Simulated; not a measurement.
C4H5Cl (`CC1(Cl)C=C1`). The species carries charge 0 and has multiplicity 1.

Z-matrix (Å, degrees):
```
C
C 1 1.502
H 1 1.092 2 109.7
H 1 1.092 2 110.7 3 -120.1
H 1 1.092 2 110.7 3 120.1
Cl 2 1.820 1 109.3 3 -180.0
C 2 1.466 1 125.4 3 32.9
C 2 1.466 1 125.4 3 -32.9
H 7 1.077 2 146.1 1 72.6
H 8 1.077 2 146.1 1 -72.6
```

Give the diagnostics of a CCSD(T)/def2-TZVPP run (frozen core). (An estimate is asked.)

Computed: T1 = 0.0097, largest single amplitude 0.010, largest double 0.072, (T) share of the correlation energy 4.5 %, 9 CCSD cycles. The RHF solution is stable towards an unrestricted one. T1 lies under the customary mark of 0.02 for closed shells.
